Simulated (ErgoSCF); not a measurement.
# C5H8 (cyclopentene), step by step

Wanted: a single-point energy (PBE0/3-21G), then the energy (PBE0/3-21G), then the energy (PBE0/3-21G) of C5H8 (cyclopentene). 

Program for the calculation: ErgoSCF 3.8.

## 1. Starting point

C5H8: 13 atoms, total charge 0, spin state singlet. SMILES: `C1=CCCC1`. The shape is that of a GFN2-xTB optimisation.

Bond lengths: C1–C2 1.321 Å, C2–C3 1.500 Å, C3–C4 1.538 Å, C1–C5 1.500 Å, C4–C5 1.538 Å, C1–H6 1.076 Å, C2–H7 1.077 Å, C3–H8 1.091 Å, C3–H9 1.094 Å, C4–H10 1.089 Å, C4–H11 1.091 Å, C5–H12 1.091 Å, C5–H13 1.094 Å. Some angles: C1–C2–C3 112.0°, C2–C1–C5 112.0°, C2–C3–C4 103.4°, C3–C4–C5 105.3°, C1–C5–C4 103.4°, C1–C2–H7 126.4°, C3–C2–H7 121.5°, C2–C1–H6 126.5°, C5–C1–H6 121.5°, C2–C3–H8 112.2°.

## 2. A single-point energy at PBE0/3-21G (xc box 2.5) (run 1)

File input.ego:

```
# C5H8
set_nthreads(16)
scf.max_number_of_iterations = 100
tmpdir = "."
scf.use_diagonalization = 1
scf.output_mulliken_pop = 1
basis = "3-21G"
XC.box_size = 2.5
molecule_inline Angstrom
C     -0.771140     1.083210     0.246870
C     -0.713460     0.114490     1.142880
C      0.244800    -0.967300     0.741270
C      0.554000    -0.642170    -0.729680
C      0.139340     0.826990    -0.917640
H     -1.363600     1.979520     0.310410
H     -1.250670     0.072680     2.074870
H     -0.181720    -1.963560     0.865870
H      1.144020    -0.914820     1.362500
H      1.600840    -0.809280    -0.977510
H     -0.050380    -1.277340    -1.378480
H     -0.354470     1.000180    -1.874810
H      1.002420     1.497400    -0.866550
EOF
run "PBE0"
```

The basis set 3-21G is read from a file made from the Basis Set Exchange's data (not shown).

On the command line:

```console
$ ergo input.ego
```

The program printed:

```text
INMA ERGO version 3.8
[... 53 lines left out ...]
INSC nuclearEnergy, energy_2el, energy = 172.372740, 199.716724, -187.651878
[... 39 lines left out ...]
INSC nuclearEnergy, energy_2el, energy = 172.372740, 234.768960, -194.024564
[... 39 lines left out ...]
INSC nuclearEnergy, energy_2el, energy = 172.372740, 234.763231, -194.024565
[... 7 lines left out ...]
INSC SCF: dipole_moment_z [atomic units] =      -0.02938028
[... 14 lines left out ...]
INSC Sum of Mulliken atomic charges:       0.0000000
```

Run time: 4.8 s. Hardware: 16 threads of Arm Neoverse N1, host not shared; peak memory 0.33 GiB.

## 3. A single-point energy at PBE0/3-21G (xc box 5) (run 2)

Edit input.ego of step 2 so:

```diff
@@ -7,3 +7,3 @@
 basis = "3-21G"
-XC.box_size = 2.5
+XC.box_size = 5.0
 molecule_inline Angstrom
```

The basis set 3-21G is read from a file made from the Basis Set Exchange's data (not shown).

On the command line:

```console
$ ergo input.ego
```

The program printed:

```text
INMA ERGO version 3.8
[... 53 lines left out ...]
INSC nuclearEnergy, energy_2el, energy = 172.372740, 199.716724, -187.651878
[... 39 lines left out ...]
INSC nuclearEnergy, energy_2el, energy = 172.372740, 234.768960, -194.024564
[... 39 lines left out ...]
INSC nuclearEnergy, energy_2el, energy = 172.372740, 234.763231, -194.024565
[... 7 lines left out ...]
INSC SCF: dipole_moment_z [atomic units] =      -0.02938028
[... 14 lines left out ...]
INSC Sum of Mulliken atomic charges:      -0.0000000
```

Run time: 4.8 s. Hardware: 16 threads of Arm Neoverse N1, host not shared; peak memory 0.32 GiB.

## 4. The energy at PBE0/3-21G (xc box 10) (run 3)

Edit input.ego of step 3 so:

```diff
@@ -7,3 +7,3 @@
 basis = "3-21G"
-XC.box_size = 5.0
+XC.box_size = 10.0
 molecule_inline Angstrom
```

The basis set 3-21G is read from a file made from the Basis Set Exchange's data (not shown).

On the command line:

```console
$ ergo input.ego
```

The program printed:

```text
INMA ERGO version 3.8
[... 53 lines left out ...]
INSC nuclearEnergy, energy_2el, energy = 172.372740, 199.716724, -187.651878
[... 39 lines left out ...]
INSC nuclearEnergy, energy_2el, energy = 172.372740, 234.768960, -194.024564
[... 39 lines left out ...]
INSC nuclearEnergy, energy_2el, energy = 172.372740, 234.763231, -194.024565
[... 7 lines left out ...]
INSC SCF: dipole_moment_z [atomic units] =      -0.02938028
[... 14 lines left out ...]
INSC Sum of Mulliken atomic charges:       0.0000000
```

Wall time 4.8 s (16 threads of Arm Neoverse N1, host not shared); peak memory 0.33 GiB.

## 5. Outcome

```
                        quantity          value
 run 1, PBE0/3-21G: total energy  -194.02456 Eh
run 1, PBE0/3-21G: dipole moment         0.18 D
```

In words: Mulliken charges (run 2, PBE0/3-21G) run from -0.48 on C3 to +0.23 on H13.
